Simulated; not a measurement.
# AlH3O + H2S: a complex and its separated parts

The complex below is one end of an elementary step. How strongly is it bound against its free parts?

The runs use an electronic-structure code, Gaussian basis; PBE0-D4/def2-TZVP structures, single points in def2-TZVPP, no counterpoise correction.

Levels: SPW92, PBE-D4, BLYP-D4, r2SCAN-D4, B97M-V, PBE0-D4, B3LYP-D4, r2SCAN0-D4, BHLYP-D4, CAM-B3LYP-D4, wB97X-V, wB97M-V, B2PLYP, PBE-QIDH, RPA on PBE, Hartree-Fock, MP2, CCSD, CCSD(T).

Correlated methods freeze the cores. B3LYP uses VWN-RPA correlation. B2PLYP carries no dispersion term here.

## (1) The starting structure

The complex: 8 atoms, charge 0, spin multiplicity 1.

Atoms are counted from 1 here; the program's logs count them from 0.

Bond lengths: Al1–S2 2.574 Å, Al1–H3 1.588 Å, Al1–H4 1.595 Å, Al1–O6 1.720 Å, S2–H5 1.344 Å, S2–H7 1.344 Å, O6–H8 0.955 Å. Angles: S2–Al1–H3 94.1°, S2–Al1–H4 97.5°, S2–Al1–O6 98.7°, H3–Al1–H4 122.3°, H3–Al1–O6 115.4°, H4–Al1–O6 118.2°, Al1–S2–H5 96.5°, Al1–S2–H7 92.6°, H5–S2–H7 92.6°, Al1–O6–H8 121.2°.

As a file:

```
Al   -0.8923   -0.4248   -0.1920
S     0.8358    1.3850   -0.7964
H    -0.9996   -0.9790   -1.6765
H    -1.9931    0.5413    0.4390
H     1.2009    1.6747    0.4641
O     0.0753   -1.3618    0.8775
H     1.8222    0.4829   -0.9392
H    -0.0494   -1.3184    1.8236
```

Its parts: AlH3O holds atoms 1, 3, 4, 6, 8; H2S holds atoms 2, 5, 7. Each part counts its atoms afresh in its own runs.

## (2) Relaxing AlH3O alone

relax-a/in.yaml

```yaml
crystal:
  periodic: [false, false, false]
  atoms:
    - {symbol: Al, position_ang: [-0.892254, -0.424791, -0.191999]}
    - {symbol: H, position_ang: [-0.999596, -0.978992, -1.676485]}
    - {symbol: H, position_ang: [-1.993072, 0.541334, 0.438956]}
    - {symbol: O, position_ang: [0.075315, -1.361755, 0.877528]}
    - {symbol: H, position_ang: [-0.049414, -1.318432, 1.823590]}
basis:
  gaussian: {orbitals: def2-TZVP}
hamiltonian: {xc: pbe0, dispersion: d4}
relax: {f_tol: 0.005, max_steps: 200}
```

Command:

```console
$ dft run in.yaml --threads 2 --pin off --events-out ev --progress --plain --max-ram 4352MiB
```

After this run come: Relaxing H2S alone; SPW92/def2-TZVPP; PBE-D4/def2-TZVPP; BLYP-D4/def2-TZVPP; r2SCAN-D4/def2-TZVPP; B97M-V/def2-TZVPP; PBE0-D4/def2-TZVPP; B3LYP-D4/def2-TZVPP; r2SCAN0-D4/def2-TZVPP; BHLYP-D4/def2-TZVPP; CAM-B3LYP-D4/def2-TZVPP; wB97X-V/def2-TZVPP; wB97M-V/def2-TZVPP; B2PLYP/def2-TZVPP; PBE-QIDH/def2-TZVPP; RPA on PBE/def2-TZVPP; CCSD(T)/def2-TZVPP; Vibrations of AlH3O; Vibrations of H2S.

Q: Predict the outcome of this session. Wanted: complex less parts, CCSD(T)/def2-TZVPP; with zero-point energy; largest T1 diagnostic.

**Answer**, as computed:

```
                              quantity         value
complex less parts, CCSD(T)/def2-TZVPP  -43.7 kJ/mol
                with zero-point energy  -35.1 kJ/mol
                 largest T1 diagnostic         0.012
```

In words: At CCSD(T) the complex lies 43.7 kJ/mol below its parts. The functionals run from B3LYP-D4, off by -0.6 kJ/mol, to SPW92, off by -23.8 kJ/mol, against CCSD(T). Mean unsigned error by rung: LDA 23.8, GGA 5.1, meta-GGA 4.9, hybrid 5.3, range-separated hybrid 2.5, double hybrid 5.4 kJ/mol. PBE-D4 gives a relative energy 8.4 kJ/mol too low, outside chemical accuracy (1 kcal/mol, 4.2 kJ/mol). No counterpoise was applied, and triple zeta lacks some correlation, so the CCSD(T) reference has a basis error of its own, and close matches with it are partly luck.

Cost: 64 of the runs behind this (inputs of 3 to 8 atoms) took 0.1 to 75 s of wall time each (median 1.2 s), on 2 threads of Arm Neoverse V2. For example: BLYP-D4/def2-TZVPP (3 runs), 0.25 to 1.8 s each; PBE0-D4/def2-TZVPP (3 runs), 0.3 to 2.8 s each; CAM-B3LYP-D4/def2-TZVPP (3 runs), 0.4 to 3 s each; CCSD(T)/def2-TZVPP (3 runs), 0.4 to 35 s each; wB97M-V/def2-TZVPP (3 runs), 1.1 to 8.5 s each; PBE0-D4/def2-TZVP vibrational analysis (3 runs), 2.2 to 75 s each. This isn't a like-for-like benchmark. The hosts were shared, so the times are rough. The program was a development build.
